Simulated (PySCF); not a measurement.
# doublet NClO+: levels of theory compared

We compute a comparison of 5 runs (UHF/3-21G, U-wB97X/cc-pVTZ, UB3LYP/cc-pVTZ, UCAM-B3LYP/cc-pVTZ, UM06-2X/cc-pVTZ) of doublet NClO+. 

Program for the calculation: PySCF 2.14.0.

11 further runs of the same task are left out: 9 that didn't finish, 2 set aside as unsound or not needed.

**1. The structure to begin with**

NClO+: 3 atoms, total charge +1, spin state doublet. SMILES of the parent species: `O=NCl`. The shape is that of a PBE0-D4/def2-TZVP optimisation. That shape belongs to the parent species and isn't relaxed for this state.

Bond lengths: O1–N2 1.127 Å, N2–Cl3 1.944 Å. Angles: O1–N2–Cl3 113.9°.

**2. The energy at UHF/3-21G (run 1)**

Input file input.xyz:

```xyz
3
ClNO
O      1.000080    -0.338330     0.513880
N      0.052050    -0.599550    -0.035840
Cl    -1.052130     0.937900    -0.478040
```

Input file run.py:

```python
from pyscf import gto

molecule = gto.Mole()
molecule.atom = 'input.xyz'
molecule.spin = 1
molecule.max_memory = 1860
molecule.basis = '3-21g'
molecule.verbose = 3
molecule.charge = 1
molecule.build()

myscf = molecule.UHF()
myscf.conv_tol = 1e-10
myscf.kernel()
if not myscf.converged:
    myscf = myscf.newton().run(myscf.mo_coeff, myscf.mo_occ)

energy = myscf.e_tot
print(f'total energy: {energy:.8f} hartree')
```

Started as:

```bash
$ OMP_NUM_THREADS=1 python run.py
```

What it wrote:

```text
converged SCF energy = -585.3673557087  <S^2> = 0.98388067  2S+1 = 2.2216036
total energy: -585.36735571 hartree
```

It took 0.85 s on 1 thread of Arm Neoverse V1, shared host; peak memory 0.12 GiB.

**3. A single-point energy at U-wB97X/cc-pVTZ (run 2)**

input.xyz: that of step 2 with these lines changed.

```diff
@@ -1,3 +1,3 @@
 3
-ClNO
+
 O      1.000080    -0.338330     0.513880
```

Input file run.py:

```python
from pyscf import gto, dft

system = gto.Mole()
system.atom = 'input.xyz'
system.spin = 1
system.max_memory = 1860
system.basis = 'cc-pvtz'
system.verbose = 4
system.charge = 1
system.build()

myscf = dft.UKS(system, xc='wb97x')
myscf.conv_tol = 1e-10
myscf.grids.level = 5
myscf.kernel()
if not myscf.converged:
    myscf = myscf.newton().run(myscf.mo_coeff, myscf.mo_occ)

energy = myscf.e_tot
print('E(%s) = %.9f' % ('WB97X', energy))
```

Started as:

```bash
$ OMP_NUM_THREADS=1 python run.py
```

What it wrote:

```text
PySCF version 2.14.0

[INPUT] num. atoms = 3
[INPUT] num. electrons = 31
[INPUT] charge = 1
[INPUT] spin (= nelec alpha-beta = 2S) = 1
[INPUT] symmetry False subgroup None
[INPUT] Mole.unit = angstrom
[INPUT] Symbol           X                Y                Z      unit          X                Y                Z       unit  Magmom
[INPUT]  1 O      1.000080000000  -0.338330000000   0.513880000000 AA    1.889877302655  -0.639351039724   0.971092460891 Bohr   0.0
[INPUT]  2 N      0.052050000000  -0.599550000000  -0.035840000000 AA    0.098360244784  -1.132985297983  -0.067727784304 Bohr   0.0
[INPUT]  3 Cl    -1.052130000000   0.937900000000  -0.478040000000 AA   -1.988237547439   1.772374132230  -0.903364676587 Bohr   0.0

nuclear repulsion = 86.2494625031143
number of shells = 27
number of NR pGTOs = 143
number of NR cGTOs = 94
basis = cc-pvtz
ecp = {}

[... 122 lines left out ...]
converged SCF energy = -589.70355414658  <S^2> = 0.78025778  2S+1 = 2.0300323
E(WB97X) = -589.703554147
```

It took 45 s on 1 thread of Arm Neoverse V1, shared host; peak memory 0.47 GiB.

Run 3 isn't shown in full; the table further down has it.

**4. The energy at UCAM-B3LYP/cc-pVTZ (run 4)**

Input file run.py:

```python
from pyscf import gto, dft

system = gto.M(
    atom='''
O      1.000080    -0.338330     0.513880
N      0.052050    -0.599550    -0.035840
Cl    -1.052130     0.937900    -0.478040
''',
    basis='cc-pvtz',
    spin=1,
    max_memory=1860,
    charge=1,
    verbose=3,
)

ks = dft.UKS(system, xc='cam-b3lyp')
ks.grids.level = 5
ks.conv_tol = 1e-10
ks.kernel()
if not ks.converged:
    ks = ks.newton().run(ks.mo_coeff, ks.mo_occ)

etot = ks.e_tot
print('E(%s) = %.9f' % ('CAM-B3LYP', etot))
```

Started as:

```bash
$ OMP_NUM_THREADS=1 python run.py
```

What it wrote:

```text
WARN: HOMO -0.304557269729425 >= LUMO -0.304557269729424

converged SCF energy = -589.707862421616  <S^2> = 0.78029023  2S+1 = 2.0300643
E(CAM-B3LYP) = -589.707862422
```

Run time: 47 s. Hardware: 1 thread of Arm Neoverse V1, shared host; peak memory 0.47 GiB.

**5. The energy at UM06-2X/cc-pVTZ (run 5)**

Input file job.py:

```python
from pyscf import gto, dft

mol = gto.M(
    atom='O 1.000080 -0.338330 0.513880; N 0.052050 -0.599550 -0.035840; Cl -1.052130 0.937900 -0.478040',
    charge=1,
    spin=1,
    max_memory=1860,
    verbose=3,
    basis='cc-pvtz',
)

mf = dft.UKS(mol)
mf.xc = 'm06-2x'
mf.conv_tol = 1e-10
mf.grids.level = 5
mf.kernel()
if not mf.converged:
    mf = mf.newton().run(mf.mo_coeff, mf.mo_occ)

e_final = mf.e_tot
print('E(%s) = %.9f' % ('M06-2X', e_final))
```

Started as:

```bash
$ OMP_NUM_THREADS=1 python job.py
```

What it wrote:

```text
converged SCF energy = -589.670538077202  <S^2> = 0.77483054  2S+1 = 2.0246783
E(M06-2X) = -589.670538077
```

Wall time 67 s (1 thread of Arm Neoverse V1, shared host); peak memory 0.51 GiB.

**6. Overview of the runs**

```
run               level  integration grid  energy (Eh)  HOMO energy (eV)  LUMO energy (eV)   ⟨S²⟩  wall time
  1           UHF/3-21G                 –  -585.367356            -20.72             -9.27  0.984     0.85 s
  2     U-wB97X/cc-pVTZ                 5  -589.703554            -19.42            -11.61  0.780       45 s
  3      UB3LYP/cc-pVTZ                 5  -589.759730            -16.78            -14.31  0.769       31 s
  4  UCAM-B3LYP/cc-pVTZ                 5  -589.707862            -18.44            -12.75  0.780       47 s
  5     UM06-2X/cc-pVTZ                 5  -589.670538            -18.32            -12.94  0.775       67 s
```

**7. Summary of results**

```
                                 quantity          value
                      run 5: total energy  -589.67054 Eh
run 5: HOMO energy (highest over α and β)      -18.32 eV
 run 5: LUMO energy (lowest over α and β)      -12.94 eV
                              run 5: ⟨S²⟩          0.775
```

What this shows: Totals of different functionals can't be ranked against each other. Spin contamination of the reference: run 1 ⟨S²⟩ = 0.98. All runs together took 3.2 min, the longest 67 s.
